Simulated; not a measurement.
Ideal-gas functions of C₂H₂Cl₂F₂ (`FC(F)C(Cl)Cl`) at 298.15 K and 1 bar, from a frequency run at PBE0-D4/def2-TZVP.

Molar mass 134.94 g/mol, point group Cs (symmetry number 1), electronic degeneracy 1, moments of inertia 202.849, 238.794, 426.641 u Å². Harmonic wavenumbers (cm⁻¹, unscaled): 77, 180, 249, 342, 400, 401, 581, 809, 835, 1081, 1141, 1146, 1228, 1256, 1366, 1410, 3102, 3148.

Use S(trans) = R[1.5 ln M + 2.5 ln T − 1.1517]; rotational temperatures θ = 24.2544 K / I; S(rot) = R[ln(√π/σ · √(T³/θAθBθC)) + 1.5]; for each mode x = 1.438777 ν̃/T, S = R[x/(eˣ − 1) − ln(1 − e⁻ˣ)] and H = RT x/(eˣ − 1); 1 cm⁻¹ = 0.0119627 kJ/mol; R = 8.31446 J/(mol·K).

**Question.** By hand: the entropy, in J/(mol·K).

**Answer.** Translation 170.0. Rotation: θ = 0.1196, 0.1016, 0.0568 K, giving 118.5. Vibration, mode by mode: 16.59, 9.74, 7.27, 5.03, 4.03, 4.01, 2.02, 0.84, 0.76, 0.28, 0.22, 0.22, 0.15, 0.14, 0.09, 0.07, 0.00, 0.00, in all 51.5. Electronic 0.0. Sum 340.0 J/(mol·K).

**Question.** By hand: H − E and G − E in kJ/mol, counted from the electronic energy.

**Answer.** Zero-point energy ½ × 18752 × 0.0119627 = 112.2; thermal vibration 8.6; translation, rotation and pV give 4 RT = 9.9. H − E = 130.7 kJ/mol, and G − E = 130.7 − 298.15 × 340.0/1000 = 29.3 kJ/mol.

Vibration gives 15 % of the entropy, 16.6 J/(mol·K) of it from the mode under 150 cm⁻¹: soft modes count most, and the harmonic formula is weakest for them. The sum counts one conformer and one mirror image; others add a mixing term.

Wall-clock times of runs on this molecule (8 atoms): PBE0-D4/def2-TZVP relaxation, 27 s; PBE0-D4/def2-TZVP vibrational analysis, 2.2 min. They ran on 4 threads of Arm Neoverse V1. The hosts were shared with other jobs. The program was a development build.
